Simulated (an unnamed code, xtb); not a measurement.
# Relative energy of two structures of C4H3F+

Structure X is a doublet given by its coordinates and structure Y is the doublet with the links of `FC1=C[CH+][CH]1`. Both are isolated ions in the gas phase, relaxed with PBE0-D3(BJ)/def2-SVP.

X (Å):

```xyz
8

C     2.6224    0.7586   -0.1210
C     1.2894    0.5997    0.0135
C     1.9541    1.4793    0.8591
C     1.9465    2.4009    1.9117
F     0.8283    2.6716    2.4854
H     3.5566    0.5076   -0.6285
H     0.3563    0.1284   -0.3028
H     2.8359    2.9161    2.2884
```

Close contacts (Å): C1–C2 1.35, C1–C3 1.39, C2–C3 1.39, C3–C4 1.40, C4–F5 1.29, C1–H6 1.09, C2–H7 1.09, C4–H8 1.09.

Y (Å):

```yaml
atoms:
  - { symbol: C, position_ang: [-1.3247, 0.9889, 0.7358] }
  - { symbol: C, position_ang: [-1.0080, -0.0015, 1.7321] }
  - { symbol: C, position_ang: [-0.0510, 0.9512, 2.1995] }
  - { symbol: C, position_ang: [-0.3571, 1.9417, 1.2169] }
  - { symbol: F, position_ang: [-2.1444, 1.0130, -0.2084] }
  - { symbol: H, position_ang: [-1.3410, -1.0033, 2.0006] }
  - { symbol: H, position_ang: [0.6695, 0.9294, 3.0260] }
  - { symbol: H, position_ang: [-0.0193, 2.9434, 0.9540] }
```

Energies in hartree; the thermal terms are from PBE0-D3(BJ)/def2-SVP harmonic frequencies (ideal gas, rigid rotor, one conformer each, 298.15 K, 1 atm) and include the zero-point energy:

|  | X | Y |
| --- | --- | --- |
| E, CCSD(T)/def2-SVP | −252.781841 | −252.777333 |
| zero-point energy | 0.054636 | 0.052671 |
| H(298 K) − E | 0.060380 | 0.058564 |
| G(298 K) − E | 0.026411 | 0.024891 |

Task: Work out ΔE, ΔE₀, ΔH and ΔG for X → Y in kJ/mol (1 Eh = 2625.50 kJ/mol) and the equilibrium ratio [Y]/[X].

Result: 1. ΔE = −252.777333 − (−252.781841) = +0.004508 Eh = +11.84 kJ/mol.
2. ΔE₀ = ΔE + ΔZPE = +0.004508 + (−0.001965) Eh = +6.68 kJ/mol.
3. ΔH = ΔE + (−0.001816) Eh = +7.07 kJ/mol.
4. ΔG = ΔE + (−0.001520) Eh = +7.84 kJ/mol, so ΔS = (ΔH − ΔG)/T = −2.6 J/(mol K).
5. kT = 0.9442 mEh, so K = [Y]/[X] = exp(−ΔG/kT) = exp(−3.16) ≈ 0.042.

Structure X is favoured at this temperature. An error of 4 kJ/mol in ΔG would change K by a factor of 5. HF/STO-3G gave ΔE the other sign. Mirror images and further conformers aren't counted.

Other levels gave ΔE = +21.2 (GFN2-xTB); −35.3 (HF/STO-3G, GFN2-xTB geometries); +19.9 (r2SCAN-D4/def2-SVP, GFN2-xTB geometries); +14.2 (PBE0-D3(BJ)/def2-SVP); +14.4 (HF/def2-SVP); +24.9 (MP2/def2-SVP) kJ/mol. Open shells are spin-unrestricted, with notable spin contamination. The correlated steps freeze 5 core orbitals. Programs: unnamed code, xtb 6.7.1.

Wall times with 8 atoms in the input: unnamed code (12 runs), 0.1 to 39 s each. They ran on 2 threads of Intel Xeon 6975P-C (Granite Rapids). Each time covers all that its run computed. The hosts were shared, so the times are rough. The unnamed code was a development build.
